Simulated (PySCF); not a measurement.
## Oscillator strengths, rates and cross-sections

Compound: C5H13N.
Bonds: C1–C2, C2–C3, C3–C4, C4–N5, N5–C6. Hydrogens: H7, H8, H9 on C1; H10, H11 on C2; H12, H13 on C3; H14, H15 on C4; H16 on N5; H17, H18, H19 on C6.

Method: TDDFT B3LYP/def2-SVPD, vertical, gas phase, core orbitals frozen in the response (PySCF). Isolated species at its PBE0-D3(BJ)/def2-SVP geometry (one conformer only). Torsions of this conformer, `[CH3:1][CH2:2][CH2:3][CH2:4][NH:5][CH3:6]`: C1–C2–C3–C4 179°, C2–C3–C4–N5 177°, C3–C4–N5–C6 180°.

Relations used (vacuum, state to state): A = 0.6670 f ν̃² s⁻¹ (ν̃ in cm⁻¹); τ = 1/A; f = (2/3) ΔE |μ|² in atomic units; ∫σ dE = 109.76 f Mb·eV.

These lifetimes count emission to the ground state at the vertical energy alone; relaxation of the geometry and all other decay channels are left out.

Energies and rates of the computed singlets with f of 0.002 or more:

```csv
state,ν̃ (cm⁻¹),A (s⁻¹)
S1,45610,5.69×10⁶
S2,49800,8.58×10⁶
S3,50660,4.35×10⁷
S4,54380,1.52×10⁷
S5,56610,1.01×10⁸
S6,59860,4.36×10⁷
S8,63940,8.00×10⁷
S9,64930,1.01×10⁸
S10,67110,1.64×10⁷
```

Question: Go back from the rates to the oscillator strengths and transition dipoles.

Answer: f = A / (0.6670 ν̃²), and |μ| follows from f:

| state | f | \|μ\| (D) | τ | main configurations (H = HOMO, L = LUMO) |
| --- | --- | --- | --- | --- |
| S1 | 0.0041 | 0.44 | 180 ns | H→L (81%), H→L+1 (17%) |
| S2 | 0.0052 | 0.47 | 120 ns | H→L+1 (72%), H→L (17%) |
| S3 | 0.025 | 1.03 | 23 ns | H→L+2 (85%) |
| S4 | 0.0077 | 0.55 | 66 ns | H→L+3 (88%) |
| S5 | 0.047 | 1.33 | 9.9 ns | H→L+4 (95%) |
| S6 | 0.018 | 0.81 | 23 ns | H→L+5 (92%) |
| S8 | 0.029 | 0.99 | 12 ns | H→L+7 (90%) |
| S9 | 0.036 | 1.09 | 9.9 ns | H→L+8 (89%) |
| S10 | 0.0055 | 0.42 | 61 ns | H→L+9 (81%) |

Question: How much energy does a mole of photons resonant with S9 carry?

Answer: 8.050 eV × 96.485 = 777 kJ/mol (186 kcal/mol).

Question: What is the integrated cross-section of all computed states together?

Answer: Σf = 0.179 over S1 to S10, so 109.76 × Σf ≈ 19.7 Mb·eV.

Question: Which computed singlets stay under f = 0.002?

Answer: S7 (7.53 eV, f 0.0008).

All these states lie below the vertical ionisation energy of 8.60 eV (ΔSCF).

Hardware: one thread, Arm Neoverse V1 (aarch64), no GPU, on a shared host. Cost: 73 s wall (with the writing of density and orbital grids), 0.98 GiB resident at most.
